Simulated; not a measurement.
## Surface energy of the (110) face of fcc Ir at several levels of theory

No measured value is used here.

Task: Put these levels in order of the surface energy of the (110) face that they give for fcc Ir, smallest first: LDA, PBE, PBEsol.

Result: PBE (2.91 J/m²), PBEsol (3.38 J/m²), LDA (3.56 J/m²)

Density-functional levels without +SOC have no spin–orbit coupling. Computed faces are unreconstructed. Each level is taken at its own relaxed cell. The program's density-functional and Hartree–Fock values are scalar-relativistic unless marked +SOC, with PAW data made under PBE.
